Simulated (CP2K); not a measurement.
# CH2O (SMILES [CH2][O]) at USCS-MP2/jorge-DZP (ngrids 5)

Aim: the vertical triplet–singlet gap of CH2O at USCS-MP2/jorge-DZP (ngrids 5), from 2 runs. 

The calculation is run with CP2K 2026.2.

3 further runs of the same task are left out: 1 that didn't finish, 2 set aside as unsound or not needed.

## Step 1: The system as given

CH2O has 4 atoms, charge 0, and is taken as a triplet. As SMILES, `[CH2][O]`. The coordinates come from a GFN2-xTB relaxation.

Bond lengths: C1–O2 1.274 Å, C1–H3 1.103 Å, C1–H4 1.103 Å. Angles: O2–C1–H3 116.8°, O2–C1–H4 116.8°, H3–C1–H4 107.0°.

## Step 2: The energy at USCS-MP2/jorge-DZP (ngrids 5)

Input file molecule.xyz:

```xyz
4

C      0.053560    -0.032980    -0.216490
O      0.971140     0.673500     0.315200
H     -0.951980     0.417180    -0.270270
H     -0.072720    -1.057700     0.171560
```

Input file qs.inp:

```
&GLOBAL
  PROJECT qs
  RUN_TYPE ENERGY
  PRINT_LEVEL MEDIUM
&END GLOBAL
&FORCE_EVAL
  METHOD QUICKSTEP
  &DFT
    BASIS_SET_FILE_NAME ./jorge_dzp.basis
    POTENTIAL_FILE_NAME POTENTIAL
    CHARGE 0
    MULTIPLICITY 3
    UKS T
    &QS
      METHOD GAPW
      EPS_DEFAULT 1.0E-10
    &END QS
    &MGRID
      CUTOFF 320
      REL_CUTOFF 50
      NGRIDS 5
    &END MGRID
    &POISSON
      PERIODIC NONE
      POISSON_SOLVER MULTIPOLE
    &END POISSON
    &SCF
      SCF_GUESS ATOMIC
      EPS_SCF 1.0E-07
      MAX_SCF 50
      &OT ON
        MINIMIZER DIIS
        PRECONDITIONER FULL_ALL
      &END OT
      &OUTER_SCF
        EPS_SCF 1.0E-07
        MAX_SCF 8
      &END OUTER_SCF
    &END SCF
    &XC
      &XC_FUNCTIONAL NONE
      &END XC_FUNCTIONAL
      &HF
        FRACTION 1
        &SCREENING
          EPS_SCHWARZ 1.0E-09
          SCREEN_ON_INITIAL_P F
        &END SCREENING
        &INTERACTION_POTENTIAL
          POTENTIAL_TYPE COULOMB
        &END INTERACTION_POTENTIAL
        &MEMORY
          MAX_MEMORY 1050
        &END MEMORY
      &END HF
      &WF_CORRELATION
        &MP2
          METHOD DIRECT_CANONICAL
        &END MP2
        SCALE_S 1.2
        SCALE_T 0.333333
        MEMORY 900
      &END WF_CORRELATION
    &END XC
    &PRINT
      &MOMENTS
        PERIODIC F
        REFERENCE COM
        MAX_MOMENT 1
      &END MOMENTS
      &MO_CUBES
        NLUMO 5
        NHOMO -1
        WRITE_CUBE F
      &END MO_CUBES
      &HIRSHFELD OFF
      &END HIRSHFELD
    &END PRINT
  &END DFT
  &SUBSYS
    &CELL
      ABC [angstrom] 8.9 8.7 7.6
      PERIODIC NONE
    &END CELL
    &TOPOLOGY
      COORD_FILE_NAME molecule.xyz
      COORD_FILE_FORMAT XYZ
      &CENTER_COORDINATES
      &END CENTER_COORDINATES
    &END TOPOLOGY
    &KIND C
      BASIS_SET jorge-DZP
      POTENTIAL ALL
    &END KIND
    &KIND O
      BASIS_SET jorge-DZP
      POTENTIAL ALL
    &END KIND
    &KIND H
      BASIS_SET jorge-DZP
      POTENTIAL ALL
    &END KIND
  &END SUBSYS
&END FORCE_EVAL
```

The run is started by

```sh
$ OMP_NUM_THREADS=1 cp2k.psmp qs.inp > qs.out
```

What it wrote:

```text
CP2K| version string:                                       CP2K version 2026.2
[...]
 GLOBAL| Method name                                                        CP2K
[...]
 GLOBAL| Run type                                                         ENERGY
[...]
 DFT| Spin unrestricted (spin-polarized) Kohn-Sham calculation               UKS
 DFT| Multiplicity                                                             3
[...]
 DFT| Charge                                                                   0
[...]
 QS| Method:                                                                GAPW
[...]
 QS| Density cutoff [a.u.]:                                                160.0
[...]
 QS| Relative density cutoff [a.u.]:                                        25.0
[...]
                             - Atoms:                                          4
[...]
                             - Spherical basis functions:                     40
[...]
 Number of electrons:                                                          9
[...]
     1 OT DIIS     0.15E+00    2.0     0.25192159      -105.5777996381 -1.06E+02
[...]
    25 OT DIIS     0.15E+00    0.6     0.00000006      -113.8160239427 -1.38E-11
  *** SCF run converged in    25 steps ***
[...]
  Overlap energy of the core charge distribution:               0.00000161322157
  Self energy of the core charge distribution:               -104.84381476465852
  Core Hamiltonian energy:                                    -12.89305479951888
  Hartree energy:                                              33.29573243918660
  Exchange-correlation energy:                                  0.00000000000000
  Hartree-Fock Exchange energy:                               -14.12611983060719
[...]
                     Mulliken Population Analysis
 #  Atom  Element  Kind  Atomic population (alpha,beta) Net charge  Spin moment
       1     C        1         3.451744     2.636023    -0.087767     0.815721
       2     O        2         4.583908     3.514746    -0.098655     1.069162
       3     H        3         0.482120     0.424557     0.093323     0.057562
       4     H        3         0.482228     0.424673     0.093099     0.057555
 # Total charge and spin        9.000000     7.000000     0.000000     2.000000
[...]
  Dipole moment [Debye]
    X= -0.1267588E+01 Y= -0.7219119E+00 Z=  0.1141545E+00  Total=      1.4632045
[...]
 HOMO - LUMO gap [eV] :   16.376365
[...]
 ENERGY| Total FORCE_EVAL ( QS ) energy [hartree]           -114.104193496222450
[...]
```

Wall time 48 s (1 thread of Arm Neoverse N1, shared host); peak memory 0.41 GiB.

## Step 3: The singlet

molecule.xyz is that of step 2.

Input file molecule.inp:

```
&FORCE_EVAL
   METHOD QUICKSTEP
   &DFT
      BASIS_SET_FILE_NAME ./jorge_dzp.basis
      POTENTIAL_FILE_NAME POTENTIAL
      &QS
         METHOD GAPW
         EPS_DEFAULT 1.0E-10
      &END
      # real-space grids
      &MGRID
         CUTOFF 320
         REL_CUTOFF 50
         NGRIDS 5
      &END
      # cluster boundary conditions
      &POISSON
         PERIODIC NONE
         POISSON_SOLVER MULTIPOLE
      &END
      # self-consistent field
      &SCF
         SCF_GUESS ATOMIC
         EPS_SCF 1.0E-07
         MAX_SCF 80
         ADDED_MOS 10
         &DIAGONALIZATION
            ALGORITHM STANDARD
         &END
         &MIXING
            METHOD DIRECT_P_MIXING
            ALPHA 0.4
         &END
      &END
      # functional
      &XC
         &XC_FUNCTIONAL NONE
         &END
         &HF
            FRACTION 1
            &SCREENING
               EPS_SCHWARZ 1.0E-09
            &END
            &MEMORY
               MAX_MEMORY 1050
            &END
         &END
         &WF_CORRELATION
            &MP2
               METHOD DIRECT_CANONICAL
            &END
            SCALE_S 1.2
            SCALE_T 0.333333
            MEMORY 900
         &END
      &END
      # extra output
      &PRINT
         &MOMENTS
            PERIODIC F
            REFERENCE COM
            MAX_MOMENT 1
         &END
         &MO ON
            ENERGIES T
            OCCUPATION_NUMBERS T
            NDIGITS 6
            &EACH
               QS_SCF 0
            &END
            ADD_LAST NUMERIC
         &END
         &HIRSHFELD OFF
         &END
      &END
   &END
   &SUBSYS
      &CELL
         ABC 8.9 8.7 7.6
         PERIODIC NONE
      &END
      &TOPOLOGY
         COORD_FILE_NAME molecule.xyz
         COORD_FILE_FORMAT XYZ
         &CENTER_COORDINATES
         &END
      &END
      &KIND C
         BASIS_SET jorge-DZP
         POTENTIAL ALL
      &END
      &KIND O
         BASIS_SET jorge-DZP
         POTENTIAL ALL
      &END
      &KIND H
         BASIS_SET jorge-DZP
         POTENTIAL ALL
      &END
   &END
&END

&GLOBAL
   PROJECT_NAME molecule
   RUN_TYPE ENERGY
   PRINT_LEVEL MEDIUM
&END
```

The run is started by

```sh
$ OMP_NUM_THREADS=1 cp2k.psmp -i molecule.inp > molecule.out 2>&1
```

What it wrote:

```text
CP2K| version string:                                       CP2K version 2026.2
[...]
 GLOBAL| Method name                                                        CP2K
[...]
 GLOBAL| Run type                                                         ENERGY
[...]
 DFT| Spin restricted Kohn-Sham (RKS) calculation                            RKS
 DFT| Multiplicity                                                             1
[...]
 DFT| Charge                                                                   0
[...]
 QS| Method:                                                                GAPW
[...]
 QS| Density cutoff [a.u.]:                                                160.0
[...]
 QS| Relative density cutoff [a.u.]:                                        25.0
[...]
                             - Atoms:                                          4
[...]
                             - Spherical basis functions:                     40
[...]
 Number of electrons:                                                         16
[...]
     1 P_Mix/Diag. 0.40E+00    1.9     0.49193046      -114.0200102615 -1.14E+02
[...]
    21 DIIS/Diag.  0.95E-07    0.3     0.00000004      -113.8486396732  0.00E+00
  *** SCF run converged in    21 steps ***
[...]
  Overlap energy of the core charge distribution:               0.00000161322157
  Self energy of the core charge distribution:               -104.84381476465852
  Core Hamiltonian energy:                                    -13.20607290712063
  Hartree energy:                                              33.52540275496759
  Exchange-correlation energy:                                  0.00000000000000
  Hartree-Fock Exchange energy:                               -14.01225225426736
[...]
                     Mulliken Population Analysis
 #  Atom  Element  Kind  Atomic population                           Net charge
       1     C        1          5.844014                              0.155986
       2     O        2          8.319329                             -0.319329
       3     H        3          0.918340                              0.081660
       4     H        3          0.918318                              0.081682
 # Total charge                             16.000000                 -0.000000
[...]
  Dipole moment [Debye]
    X= -0.2299649E+01 Y= -0.1625375E+01 Z= -0.8420204E+00  Total=      2.9392562
[...]
 ENERGY| Total FORCE_EVAL ( QS ) energy [hartree]           -114.203205301980461
[...]
```

Run time: 10 s. Hardware: 1 thread of Arm Neoverse N1, shared host; peak memory 0.39 GiB.

## Step 4: What came out

Level: USCS-MP2/jorge-DZP (ngrids 5).

| quantity | value |
| --- | --- |
| triplet: total energy | -114.10419 Eh |
| triplet: dipole moment (of the density that the program reports) | 1.46 D |
| triplet: HOMO energy (Hartree–Fock orbitals) (highest over α and β) | -9.75 eV |
| triplet: LUMO energy (Hartree–Fock orbitals) (lowest over α and β) | 2.11 eV |
| triplet: correlation energy | -288.2 mEh |
| triplet: ⟨S²⟩ of the reference determinant | 2.015 |
| singlet: total energy | -114.20321 Eh |
| singlet: dipole moment (of the density that the program reports) | 2.94 D |
| singlet: HOMO energy (Hartree–Fock orbitals) | -12.12 eV |
| singlet: LUMO energy (Hartree–Fock orbitals) | 1.99 eV |
| singlet: HOMO–LUMO gap (Hartree–Fock orbitals) | 14.10 eV |
| singlet: correlation energy | -354.6 mEh |
| vertical energy of the singlet above the triplet | -2.694 eV |

**Reading.** At this shape the singlet lies 2.69 eV (260 kJ/mol) below the triplet.
